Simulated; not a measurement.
Question: Name a neutral molecule of C, F and H with HOMO–LUMO gap (PBE/def2-TZVPP) between 5.35 and 5.65 eV and size of the dipole moment (PBE/def2-TZVPP) between 1.15 and 1.45 D (PBE0-D4/def2-TZVP geometry).

Answer: `F/C=C(\F)CF` (5.54 eV, 1.38 D); `C/C=C\F` (5.60 eV, 1.26 D); `C=C(C)F` (5.58 eV, 1.45 D); `FC1=CCC1` (5.56 eV, 1.35 D); `C/C=C(/C)F` (5.48 eV, 1.28 D); `FC1=CC(F)C1` (5.58 eV, 1.24 D). Other molecules can fit too; these were computed, each in one conformer that needn't be the lowest.

Wall-clock times of runs on species here: PBE0-D4/def2-TZVP vibrational analysis (5 runs), 53 s to 5 min each. They ran on 2 to 4 threads of various Arm Neoverse and Intel Xeon processors (where recorded). Some shared hosts; development build.
